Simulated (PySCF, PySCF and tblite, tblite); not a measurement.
# C₄H₄O: telling isomers apart by computed NMR, part 2 of 3

PySCF and tblite. Atoms count from 0.

## 12. Single-point energy, isomer C, conformer 1: CAM-B3LYP/def2-TZVP in chloroform

What the job is given:

```
{"job": {"xc": "CAM-B3LYP", "basis": "def2-TZVP", "solvent": "chloroform", "kind": "sp"}, "charge": 0, "multiplicity": 1}
O      2.207324    -0.087084     0.385511
C      1.030453    -0.118351     0.184326
C     -0.017124    -1.154267     0.066952
C     -0.969567    -0.238684    -0.158551
C     -0.051534     0.957426    -0.071438
H     -0.006492    -2.226211     0.137099
H     -2.027321    -0.297396    -0.341553
H      0.076922     1.532383    -0.987226
H     -0.229100     1.638178     0.759700
```

What it wrote:

```text
coarse grid: 7912 points
cycle   1  E = -229.8593658133  dE =  1.026e+00  |g| = 7.812e-01  |ddm| = 2.432e+00
cycle   2  E = -229.6877833833  dE =  1.716e-01  |g| = 1.287e+00  |ddm| = 2.104e+00
cycle   3  E = -229.9752745946  dE = -2.875e-01  |g| = 7.903e-02  |ddm| = 1.489e+00
cycle   4  E = -229.9765559016  dE = -1.281e-03  |g| = 3.765e-02  |ddm| = 9.712e-02
cycle   5  E = -229.9768984092  dE = -3.425e-04  |g| = 5.497e-03  |ddm| = 3.426e-02
cycle   6  E = -229.9769081089  dE = -9.700e-06  |g| = 2.302e-03  |ddm| = 1.034e-02
final grid: 77528 points
cycle   7  E = -229.9738667709  dE = -2.600e-05  |g| = 4.226e-03  |ddm| = 3.458e-02
cycle   8  E = -229.9738644673  dE =  2.304e-06  |g| = 5.754e-03  |ddm| = 6.060e-03
cycle   9  E = -229.9738704905  dE = -6.023e-06  |g| = 7.284e-04  |ddm| = 4.102e-03
cycle  10  E = -229.9738705889  dE = -9.842e-08  |g| = 2.401e-04  |ddm| = 5.017e-04
cycle  11  E = -229.9738706039  dE = -1.502e-08  |g| = 5.411e-05  |ddm| = 5.220e-04
cycle  12  E = -229.9738706053  dE = -1.384e-09  |g| = 3.998e-05  |ddm| = 1.412e-04
cycle  13  E = -229.9738706058  dE = -5.053e-10  |g| = 6.799e-06  |ddm| = 8.252e-05
converged SCF energy = -229.9738706058
```

It took 5.9 s on 1 thread of AMD EPYC 9R14, shared host.

Key values: HOMO -8.85 eV, LUMO -0.24 eV; dipole 4.41 D.

## 13. The ensemble, isomer C: properties at B3LYP/pcSseg-1 in chloroform

What the job is given:

```
{"job": {"study": "conf", "smiles": "O=C1C=CC1", "search": {"seed": 5409, "n_embed": 60, "ff_keep": 14, "window": 2.5, "nmax": 6, "temps": [250, 298.15, 350], "t_ref": 298.15, "order": 0.0005}, "level": {"nmr": {"xc": "B3LYP", "basis": "pcSseg-1", "solvent": "chloroform"}, "sp": {"xc": "CAM-B3LYP", "basis": "def2-TZVP", "solvent": "chloroform"}}, "kind": "conf"}, "charge": 0, "multiplicity": 1}
O      2.207324    -0.087084     0.385511
C      1.030453    -0.118351     0.184326
C     -0.017124    -1.154267     0.066952
C     -0.969567    -0.238684    -0.158551
C     -0.051534     0.957426    -0.071438
H     -0.006492    -2.226211     0.137099
H     -2.027321    -0.297396    -0.341553
H      0.076922     1.532383    -0.987226
H     -0.229100     1.638178     0.759700
```

What it wrote:

```text
conformer  sym    E(xTB)   E(DFT)   G(298.15 K)  weight  dipole/D
    1     Cs      0.000    0.000    0.000   1.0000    4.406

mean shielding (ppm) by class
class atoms           250 K   298.15 K      350 K
  0 O  0            -243.17    -243.17    -243.17
  1 C  1            -15.478    -15.478    -15.478
  2 C  2             34.802     34.802     34.802
  3 C  3              4.539      4.539      4.539
  4 C  4            128.057    128.057    128.057
  5 H  5             25.682     25.682     25.682
  6 H  6             23.049     23.049     23.049
  7 H  7,8           28.408     28.408     28.408
```

The search (ETKDG and KDG, MMFF94s, GFN2-xTB) embedded 60 structures, kept 1 distinct ones after the force field and 1 after xTB; 1 was carried on (window 2.5 kcal/mol at the search's own energies). Energies: CAM-B3LYP/def2-TZVP in chloroform with D3(BJ).

Conformer by conformer (298 K):

```csv
no.,group,mirror pair,ΔE xTB,ΔE DFT,ΔG,weight (%),μ (D),"A, B, C (GHz)"
1,Cs,no,0.00,0.00,0.00,100.0,4.41,"12.96, 5.35, 3.88"
```

Energies in kcal/mol. ΔG holds xTB vibrations and rotation, symmetry numbers and mirror pairs.

Shifts against references run at the same level (1H TMS 31.81, 13C TMS 182.6 ppm of shielding), by class of atoms, at 298 K:

```csv
atoms,environment,average
C1,ketone carbonyl carbon,198.0
C3,β carbon of a C=C–C=O unit,178.0
C2,α carbon of a C=C–C=O unit,147.8
C4,sp3 CH2 α to a carbonyl,54.5
H6,hydrogen on a β carbon of a C=C–C=O unit,8.77
H5,hydrogen on an α carbon of a C=C–C=O unit,6.13
"H7, H8",hydrogen on an sp3 CH2 α to a carbonyl,3.41
O0,ketone oxygen,-243.2 (σ)
```

Effective distances for nuclear Overhauser effects, ⟨r⁻⁶⟩^(−1/6) over all pairs of two classes (Å): H5···H6 2.83; H6···H7 2.86; H5···H7 3.92.

## 14. GFN2-xTB relaxation, isomer D, conformer 1

What the job is given:

```
{"job": {"xc": "GFN2-xTB", "basis": "xTB", "kind": "relax"}, "charge": 0, "multiplicity": 1}
O      2.357100    -0.410300     0.028300
C      1.309300     0.233900     0.182000
C      0.082000    -0.168000    -0.487300
C     -0.977400    -0.666400     0.333600
C     -1.130900     0.526300    -0.125900
H      1.278500     1.121100     0.838300
H      0.148500    -0.552000    -1.499200
H     -1.337300    -1.480900     0.924200
H     -1.716100     1.402500    -0.219300
```

What it wrote:

```text
step      E/eV     max force
  0    -395.26627    3.651
  1    -395.32315    4.691
  2    -395.53366    0.958
  3    -395.56382    0.557
  4    -395.58488    0.472
  5    -395.59060    0.503
  6    -395.59508    0.202
  7    -395.59885    0.215
  8    -395.60208    0.264
  9    -395.60633    0.240
 10    -395.61178    0.294
 11    -395.61836    0.278
 12    -395.62498    0.346
 13    -395.63260    0.298
 14    -395.64017    0.328
 15    -395.64982    0.375
 16    -395.66108    0.347
 17    -395.67213    0.258
 18    -395.68054    0.300
 19    -395.67730    1.284
 20    -395.68957    0.297
 21    -395.69366    0.197
 22    -395.70101    0.441
 23    -395.70294    0.115
 24    -395.70363    0.108
 25    -395.70463    0.074
 26    -395.70502    0.041
 27    -395.70528    0.031
 28    -395.70528    0.031
 29    -395.70532    0.029
 30    -395.70549    0.045
 31    -395.70556    0.038
 32    -395.70573    0.038
 33    -395.70581    0.026
 34    -395.70588    0.019
 35    -395.70591    0.020
 36    -395.70594    0.019
 37    -395.70597    0.017
 38    -395.70598    0.016
 39    -395.70599    0.010
 40    -395.70600    0.007
 41    -395.70601    0.009
 42    -395.70601    0.007
 43    -395.70601    0.005
 44    -395.70602    0.003
```

Relaxing gained 0.440 eV and moved the atoms by 0.29 Å on average (rms).

**GFN2-xTB relaxation, isomer D, conformer 2**

What the job is given:

```
{"job": {"xc": "GFN2-xTB", "basis": "xTB", "kind": "relax"}, "charge": 0, "multiplicity": 1}
O      1.449600     0.606100     1.280100
C      1.314500    -0.103400     0.282700
C      0.049800    -0.337500    -0.406700
C     -1.169800    -0.257100     0.346300
C     -0.910900     0.736600    -0.427100
H      2.186100    -0.635000    -0.133300
H      0.049300    -0.999300    -1.262800
H     -1.787500    -0.700400     1.095500
H     -1.167500     1.696000    -0.799900
```

What it wrote:

```text
step      E/eV     max force
  0    -395.40553    3.842
  1    -395.49144    3.827
  2    -395.63895    1.051
  3    -395.65960    0.630
  4    -395.67184    0.434
  5    -395.68099    0.287
  6    -395.68406    0.152
  7    -395.68510    0.087
  8    -395.68572    0.074
  9    -395.68596    0.069
 10    -395.68629    0.075
 11    -395.68667    0.079
 12    -395.68696    0.056
 13    -395.68709    0.037
 14    -395.68709    0.037
 15    -395.68713    0.033
 16    -395.68728    0.038
 17    -395.68733    0.035
 18    -395.68737    0.032
 19    -395.68745    0.036
 20    -395.68747    0.041
 21    -395.68751    0.019
 22    -395.68755    0.015
 23    -395.68757    0.016
 24    -395.68760    0.011
 25    -395.68762    0.011
 26    -395.68763    0.009
 27    -395.68763    0.007
 28    -395.68764    0.006
 29    -395.68764    0.005
 30    -395.68765    0.004
 31    -395.68765    0.004
```

The energy fell by 0.282 eV, and the atoms moved 0.05 Å (root mean square).

## 15. Shieldings, isomer D, conformer 1: B3LYP/pcSseg-1 in chloroform

What the job is given:

```
{"job": {"xc": "B3LYP", "basis": "pcSseg-1", "solvent": "chloroform", "kind": "nmr", "pop": false}, "charge": 0, "multiplicity": 1}
O      2.459217     0.038552    -0.305406
C      1.360989     0.191192     0.160988
C      0.104222    -0.225558    -0.469336
C     -1.076187    -0.600645     0.410100
C     -1.167844     0.548358    -0.168294
H      1.216269     0.681127     1.148419
H      0.222447    -0.704176    -1.437610
H     -1.439149    -1.379065     1.032058
H     -1.666402     1.456209    -0.396099
```

What it wrote:

```text
coarse grid: 7912 points
cycle   1  E = -229.7676192379  dE =  8.849e-01  |g| = 7.757e-01  |ddm| = 2.714e+00
cycle   2  E = -229.4037813251  dE =  3.638e-01  |g| = 1.569e+00  |ddm| = 2.350e+00
cycle   3  E = -229.8779087606  dE = -4.741e-01  |g| = 1.395e-01  |ddm| = 1.833e+00
cycle   4  E = -229.8820802904  dE = -4.172e-03  |g| = 5.472e-02  |ddm| = 1.795e-01
cycle   5  E = -229.8827870317  dE = -7.067e-04  |g| = 1.148e-02  |ddm| = 5.508e-02
cycle   6  E = -229.8828147040  dE = -2.767e-05  |g| = 3.165e-03  |ddm| = 9.340e-03
cycle   7  E = -229.8828167691  dE = -2.065e-06  |g| = 6.454e-04  |ddm| = 2.844e-03
final grid: 77528 points
cycle   8  E = -229.9343559820  dE = -1.870e-05  |g| = 5.625e-03  |ddm| = 1.398e-02
cycle   9  E = -229.9343413690  dE =  1.461e-05  |g| = 1.043e-02  |ddm| = 1.296e-02
cycle  10  E = -229.9343626665  dE = -2.130e-05  |g| = 1.347e-03  |ddm| = 8.870e-03
cycle  11  E = -229.9343630316  dE = -3.651e-07  |g| = 1.214e-04  |ddm| = 1.112e-03
cycle  12  E = -229.9343630342  dE = -2.595e-09  |g| = 6.678e-05  |ddm| = 1.854e-04
cycle  13  E = -229.9343630352  dE = -1.036e-09  |g| = 1.061e-05  |ddm| = 5.904e-05
cycle  14  E = -229.9343630352  dE = -1.660e-11  |g| = 7.156e-06  |ddm| = 1.213e-05
converged SCF energy = -229.9343630352

GIAO shielding tensors (ppm)
atom      isotropic    diamagn.    paramagn.     s11        s22        s33       span
  0 O     -306.652     398.998    -705.650   -851.336   -407.392    338.774   1190.109
  1 C      -33.101     247.001    -280.102   -125.158    -37.114     62.971    188.128
  2 C      149.885     245.807     -95.922     77.276    118.992    253.387    176.111
  3 C       66.465     254.162    -187.697    -71.415     98.788    172.023    243.438
  4 C       66.450     254.184    -187.734    -71.413     98.682    172.082    243.495
  5 H       22.887      28.306      -5.419     19.863     22.355     26.443      6.581
  6 H       29.687      30.287      -0.599     24.662     27.769     36.631     11.969
  7 H       24.432      31.544      -7.113     21.373     24.544     27.378      6.005
  8 H       24.427      31.543      -7.116     21.365     24.544     27.372      6.007
```

Wall time 4.4 s (1 thread of AMD EPYC 9R14, shared host).

In short: HOMO -6.98 eV, LUMO -1.21 eV; dipole 4.48 D.

## 16. Single-point energy, isomer D, conformer 1: CAM-B3LYP/def2-TZVP in chloroform

The job, as its differences from that of step 15:

```diff
@@ -1,2 +1,2 @@
-{"job": {"xc": "B3LYP", "basis": "pcSseg-1", "solvent": "chloroform", "kind": "nmr", "pop": false}, "charge": 0, "multiplicity": 1}
+{"job": {"xc": "CAM-B3LYP", "basis": "def2-TZVP", "solvent": "chloroform", "kind": "sp"}, "charge": 0, "multiplicity": 1}
 O      2.459217     0.038552    -0.305406
```

What it wrote:

```text
coarse grid: 7912 points
cycle   1  E = -229.8099964480  dE =  1.021e+00  |g| = 7.886e-01  |ddm| = 2.396e+00
cycle   2  E = -229.6299487373  dE =  1.800e-01  |g| = 1.308e+00  |ddm| = 2.848e+00
cycle   3  E = -229.9309713584  dE = -3.010e-01  |g| = 5.694e-02  |ddm| = 2.074e+00
cycle   4  E = -229.9316497386  dE = -6.784e-04  |g| = 3.477e-02  |ddm| = 9.489e-02
cycle   5  E = -229.9319400102  dE = -2.903e-04  |g| = 6.827e-03  |ddm| = 3.228e-02
cycle   6  E = -229.9319546970  dE = -1.469e-05  |g| = 2.347e-03  |ddm| = 1.494e-02
cycle   7  E = -229.9319566770  dE = -1.980e-06  |g| = 8.358e-04  |ddm| = 7.095e-03
final grid: 77528 points
cycle   8  E = -229.9289990853  dE = -2.569e-05  |g| = 3.233e-03  |ddm| = 2.922e-02
cycle   9  E = -229.9289988815  dE =  2.038e-07  |g| = 3.654e-03  |ddm| = 4.456e-03
cycle  10  E = -229.9290014136  dE = -2.532e-06  |g| = 7.983e-04  |ddm| = 2.980e-03
cycle  11  E = -229.9290015177  dE = -1.040e-07  |g| = 1.689e-04  |ddm| = 6.858e-04
cycle  12  E = -229.9290015241  dE = -6.432e-09  |g| = 4.119e-05  |ddm| = 3.841e-04
cycle  13  E = -229.9290015246  dE = -4.788e-10  |g| = 1.430e-05  |ddm| = 1.080e-04
converged SCF energy = -229.9290015246
```

Run time: 5.1 s. Hardware: 1 thread of AMD EPYC 9R14, shared host.

Key values: HOMO -8.68 eV, LUMO 0.13 eV; dipole 4.66 D.

## 17. Shieldings, isomer D, conformer 2: B3LYP/pcSseg-1 in chloroform

What the job is given:

```
{"job": {"xc": "B3LYP", "basis": "pcSseg-1", "solvent": "chloroform", "kind": "nmr", "pop": false}, "charge": 0, "multiplicity": 1}
O      1.474754     0.595809     1.259145
C      1.335709    -0.109585     0.292911
C      0.068313    -0.338404    -0.412187
C     -1.227405    -0.222011     0.376344
C     -0.972445     0.770969    -0.403262
H      2.197494    -0.655712    -0.144419
H      0.117134    -1.014939    -1.260116
H     -1.805570    -0.739082     1.098893
H     -1.174421     1.718950    -0.832489
```

What it wrote:

```text
coarse grid: 7912 points
cycle   1  E = -229.7638342916  dE =  8.856e-01  |g| = 7.813e-01  |ddm| = 2.711e+00
cycle   2  E = -229.3890385622  dE =  3.748e-01  |g| = 1.586e+00  |ddm| = 2.410e+00
cycle   3  E = -229.8760312224  dE = -4.870e-01  |g| = 1.370e-01  |ddm| = 1.882e+00
cycle   4  E = -229.8799443728  dE = -3.913e-03  |g| = 5.774e-02  |ddm| = 1.677e-01
cycle   5  E = -229.8807302867  dE = -7.859e-04  |g| = 1.097e-02  |ddm| = 5.816e-02
cycle   6  E = -229.8807544879  dE = -2.420e-05  |g| = 3.389e-03  |ddm| = 8.857e-03
cycle   7  E = -229.8807569354  dE = -2.448e-06  |g| = 7.256e-04  |ddm| = 3.514e-03
final grid: 77528 points
cycle   8  E = -229.9321958265  dE = -2.031e-05  |g| = 5.388e-03  |ddm| = 1.775e-02
cycle   9  E = -229.9321839786  dE =  1.185e-05  |g| = 9.580e-03  |ddm| = 1.228e-02
cycle  10  E = -229.9322019786  dE = -1.800e-05  |g| = 1.429e-03  |ddm| = 8.170e-03
cycle  11  E = -229.9322023896  dE = -4.109e-07  |g| = 1.149e-04  |ddm| = 1.277e-03
cycle  12  E = -229.9322023918  dE = -2.217e-09  |g| = 6.714e-05  |ddm| = 1.809e-04
cycle  13  E = -229.9322023929  dE = -1.068e-09  |g| = 9.845e-06  |ddm| = 6.389e-05
cycle  14  E = -229.9322023929  dE = -1.205e-11  |g| = 5.778e-06  |ddm| = 9.936e-06
converged SCF energy = -229.9322023929

GIAO shielding tensors (ppm)
atom      isotropic    diamagn.    paramagn.     s11        s22        s33       span
  0 O     -307.114     402.452    -709.566   -911.693   -410.802    401.151   1312.844
  1 C      -34.713     245.047    -279.760   -134.054    -59.455     89.371    223.425
  2 C      155.857     249.612     -93.756    105.146    121.413    241.010    135.864
  3 C       72.579     253.340    -180.761    -64.404    115.013    167.128    231.533
  4 C       72.530     253.319    -180.789    -64.145    114.927    166.808    230.953
  5 H       21.392      27.609      -6.217     18.319     20.918     24.940      6.621
  6 H       29.235      30.824      -1.589     24.547     27.409     35.749     11.202
  7 H       25.075      31.516      -6.441     22.266     24.791     28.167      5.901
  8 H       25.086      31.514      -6.429     22.302     24.770     28.186      5.884
```

Wall time 4.3 s (1 thread of AMD EPYC 9R14, shared host).

This run: HOMO -7.01 eV, LUMO -1.02 eV; dipole 3.34 D.

## 18. Single-point energy, isomer D, conformer 2: CAM-B3LYP/def2-TZVP in chloroform

The job, as its differences from that of step 17:

```diff
@@ -1,2 +1,2 @@
-{"job": {"xc": "B3LYP", "basis": "pcSseg-1", "solvent": "chloroform", "kind": "nmr", "pop": false}, "charge": 0, "multiplicity": 1}
+{"job": {"xc": "CAM-B3LYP", "basis": "def2-TZVP", "solvent": "chloroform", "kind": "sp"}, "charge": 0, "multiplicity": 1}
 O      1.474754     0.595809     1.259145
```

What it wrote:

```text
coarse grid: 7912 points
cycle   1  E = -229.8061522015  dE =  1.021e+00  |g| = 7.929e-01  |ddm| = 2.399e+00
cycle   2  E = -229.6237773102  dE =  1.824e-01  |g| = 1.315e+00  |ddm| = 3.254e+00
cycle   3  E = -229.9284643204  dE = -3.047e-01  |g| = 5.662e-02  |ddm| = 2.438e+00
cycle   4  E = -229.9291262845  dE = -6.620e-04  |g| = 3.548e-02  |ddm| = 9.504e-02
cycle   5  E = -229.9294252382  dE = -2.990e-04  |g| = 7.005e-03  |ddm| = 2.877e-02
cycle   6  E = -229.9294409828  dE = -1.574e-05  |g| = 2.200e-03  |ddm| = 1.748e-02
cycle   7  E = -229.9294429269  dE = -1.944e-06  |g| = 8.887e-04  |ddm| = 8.057e-03
final grid: 77528 points
cycle   8  E = -229.9265425195  dE = -2.619e-05  |g| = 3.233e-03  |ddm| = 3.169e-02
cycle   9  E = -229.9265425612  dE = -4.165e-08  |g| = 3.497e-03  |ddm| = 5.131e-03
cycle  10  E = -229.9265448936  dE = -2.332e-06  |g| = 7.863e-04  |ddm| = 2.969e-03
cycle  11  E = -229.9265449943  dE = -1.006e-07  |g| = 1.903e-04  |ddm| = 8.146e-04
cycle  12  E = -229.9265450025  dE = -8.277e-09  |g| = 4.037e-05  |ddm| = 5.147e-04
cycle  13  E = -229.9265450031  dE = -5.059e-10  |g| = 1.454e-05  |ddm| = 1.368e-04
converged SCF energy = -229.9265450031
```

Wall time 5 s (1 thread of AMD EPYC 9R14, shared host).

Key values: HOMO -8.71 eV, LUMO 0.35 eV; dipole 3.52 D.

## 19. Averages, isomer D: properties at B3LYP/pcSseg-1 in chloroform

What the job is given:

```
{"job": {"study": "conf", "smiles": "O=CC1C=C1", "search": {"seed": 5409, "n_embed": 60, "ff_keep": 14, "window": 2.5, "nmax": 6, "temps": [250, 298.15, 350], "t_ref": 298.15, "order": 0.0005}, "level": {"nmr": {"xc": "B3LYP", "basis": "pcSseg-1", "solvent": "chloroform"}, "sp": {"xc": "CAM-B3LYP", "basis": "def2-TZVP", "solvent": "chloroform"}}, "kind": "conf"}, "charge": 0, "multiplicity": 1}
O      2.459217     0.038552    -0.305406
C      1.360989     0.191192     0.160988
C      0.104222    -0.225558    -0.469336
C     -1.076187    -0.600645     0.410100
C     -1.167844     0.548358    -0.168294
H      1.216269     0.681127     1.148419
H      0.222447    -0.704176    -1.437610
H     -1.439149    -1.379065     1.032058
H     -1.666402     1.456209    -0.396099
```

What it wrote:

```text
conformer  sym    E(xTB)   E(DFT)   G(298.15 K)  weight  dipole/D
    1     Cs      0.000    0.000    0.000   0.9138    4.659
    2     Cs      0.424    1.497    1.399   0.0862    3.516

mean shielding (ppm) by class
class atoms           250 K   298.15 K      350 K
  0 O  0           -306.677   -306.692   -306.707
  1 C  1            -33.189     -33.24    -33.295
  2 C  2            150.212      150.4    150.605
  3 C  3,4           66.792     66.984     67.193
  4 H  5             22.805     22.758     22.707
  5 H  6             29.663     29.648     29.633
  6 H  7,8           24.465     24.485     24.508
```

The search (ETKDG and KDG, MMFF94s, GFN2-xTB) embedded 60 structures, kept 2 distinct ones after the force field and 2 after xTB; 2 were carried on (window 2.5 kcal/mol at the search's own energies). Energies: CAM-B3LYP/def2-TZVP in chloroform with D3(BJ).

Conformer by conformer (298 K):

```csv
no.,group,mirror pair,ΔE xTB,ΔE DFT,ΔG,weight (%),μ (D),O0–C1–C2–C3 (°),"A, B, C (GHz)"
1,Cs,no,0.00,0.00,0.00,91.4,4.66,151,"21.01, 3.28, 3.16"
2,Cs,no,0.42,1.50,1.40,8.6,3.52,-28,"13.15, 4.25, 3.97"
```

Energies in kcal/mol. ΔG holds xTB vibrations and rotation, symmetry numbers and mirror pairs.

Weights (%) by temperature:

```csv
no.,250 K,298 K,350 K
1,94.5,91.4,87.9
2,5.5,8.6,12.1
```

How the weights hang on the way they are made:

```csv
scheme,1,2,mean μ (D)
DFT free energy,91,9,4.56
"DFT energy, symmetry counted",93,7,4.57
DFT energy alone,93,7,4.57
"xTB energy, symmetry counted",67,33,4.28
xTB free energy,63,37,4.24
lowest conformer only,100,0,4.66
equal weights,50,50,4.09
conformers found from three starts alone,100,0,4.66
```

Shifts against references run at the same level (1H TMS 31.81, 13C TMS 182.6 ppm of shielding), by class of atoms, at 298 K:

```csv
atoms,environment,no. 1,no. 2,average
C1,aldehyde carbonyl carbon,215.7,217.3,215.8
"C3, C4",alkene CH,116.1,110.0,115.6
C2,three-membered-ring carbon,32.7,26.7,32.2
H5,hydrogen on an aldehyde carbonyl carbon,8.93,10.42,9.06
"H7, H8",hydrogen on an alkene CH,7.39,6.73,7.33
H6,hydrogen on a three-membered-ring carbon,2.13,2.58,2.17
O0,aldehyde oxygen,-306.7 (σ),-307.1 (σ),-306.7 (σ)
```

Effective distances for nuclear Overhauser effects, ⟨r⁻⁶⟩^(−1/6) over all pairs of two classes (Å): H5···H6 2.96; H6···H7 3.05; H5···H7 3.40.

(Continued in part 3 of 3.)
